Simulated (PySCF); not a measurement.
Isomers of C4H6O2, mass 86.037 u with the commonest isotopes. The calculation used CAM-B3LYP/def2-SVPD in PySCF (dipole) on a GFN2-xTB geometry, gas phase. One conformer each, none proved a minimum here; rigid rotors.

Question: Order these by rotational constant B, smallest first.
A. `[CH2:1]=[CH:2][CH2:3][C:4](=[O:5])[OH:6]` with C1–C2–C3–C4 -115°, C2–C3–C4–O5 -75°, C3–C4–O6–H -178° (3-butenoic acid)
B. `C1[C@@H](OC1=O)C` (beta-butyrolactone)
C. `[CH3:1][CH2:2][C:3](=[O:4])[CH:5]=[O:6]` with C1–C2–C3–O4 0°, C2–C3–C5–O6 0°

Answer: A (2295 MHz), C (2541 MHz), B (2720 MHz).

Question: Order these by radius of gyration √(Σ m r²/M), largest first.
A. `[CH2:1]=[CH:2][C:3](=[O:4])[O:5][CH3:6]` with C1–C2–C3–O4 0°, C2–C3–O5–C6 180° (methyl acrylate)
B. beta-butyrolactone (`C1(=O)C[C@H](C)O1`)
C. `[CH2:1]=[CH:2][CH2:3][C:4](=[O:5])[OH:6]` with C1–C2–C3–C4 -115°, C2–C3–C4–O5 -75°, C3–C4–O6–H -178° (3-butenoic acid)
D. `[O:1]=[C:2]([OH:3])[CH:4]1[CH2:5][CH2:6]1` with O1–C2–O3–H 0°, O1–C2–C4–C5 33°
E. `[CH2:1]=[CH:2][O:3][C:4]([CH3:5])=[O:6]` with C1–C2–O3–C4 180°, C2–O3–C4–C5 180°

Answer: E (1.792 Å), C (1.774 Å), A (1.749 Å), D (1.641 Å), B (1.617 Å).

Question: Order these by rotational constant C, smallest first.
A. beta-butyrolactone, `C[C@H]1CC(=O)O1`
B. `[CH2:1]=[CH:2][O:3][C:4]([CH3:5])=[O:6]` with C1–C2–O3–C4 180°, C2–O3–C4–C5 180°
C. `[CH3:1][CH2:2][C:3](=[O:4])[CH:5]=[O:6]` with C1–C2–C3–O4 0°, C2–C3–C5–O6 0°
D. `[CH2:1]=[CH:2][CH2:3][C:4](=[O:5])[OH:6]` with C1–C2–C3–C4 -115°, C2–C3–C4–O5 -75°, C3–C4–O6–H -178°
E. `[CH2:1]=[CH:2][C:3](=[O:4])[O:5][CH3:6]` with C1–C2–C3–O4 0°, C2–C3–O5–C6 180°

Answer: B (1839 MHz), C (1881 MHz), E (1932 MHz), D (2010 MHz), A (2406 MHz).

```json
{"SMILES": "C=CCC(=O)O", "point group": "C1", "Ia (u·Å²)": "69.69", "Ib (u·Å²)": "220.23", "Ic (u·Å²)": "251.39", "κ": "-0.89", "μa (D)": "0.82", "μb (D)": "1.49", "μc (D)": "0.45"}
{"SMILES": "CCC(=O)C=O", "point group": "Cs", "Ia (u·Å²)": "75.95", "Ib (u·Å²)": "198.92", "Ic (u·Å²)": "268.67", "κ": "-0.72", "μa (D)": "0.71", "μb (D)": "0.81", "μc (D)": "0.00"}
{"SMILES": "C=CC(=O)OC", "point group": "Cs", "Ia (u·Å²)": "48.59", "Ib (u·Å²)": "216.13", "Ic (u·Å²)": "261.55", "κ": "-0.90", "μa (D)": "0.09", "μb (D)": "1.65", "μc (D)": "0.00"}
{"SMILES": "C[C@H]1CC(=O)O1", "point group": "C1", "Ia (u·Å²)": "53.86", "Ib (u·Å²)": "185.78", "Ic (u·Å²)": "210.01", "κ": "-0.91", "μa (D)": "4.07", "μb (D)": "2.21", "μc (D)": "0.64"}
{"SMILES": "C=COC(C)=O", "point group": "Cs", "Ia (u·Å²)": "53.31", "Ib (u·Å²)": "224.63", "Ic (u·Å²)": "274.81", "κ": "-0.89", "μa (D)": "0.22", "μb (D)": "1.93", "μc (D)": "0.00"}
{"SMILES": "O=C(O)C1CC1", "point group": "Cs", "Ia (u·Å²)": "65.65", "Ib (u·Å²)": "185.66", "Ic (u·Å²)": "212.10", "κ": "-0.87", "μa (D)": "0.63", "μb (D)": "1.65", "μc (D)": "0.00"}
```

Run times: 6 timed runs behind this (TDDFT CAM-B3LYP/def2-SVPD; inputs of 12 atoms) took 22 to 41 s of wall time each (median 24 s), on one thread (processor not recorded).
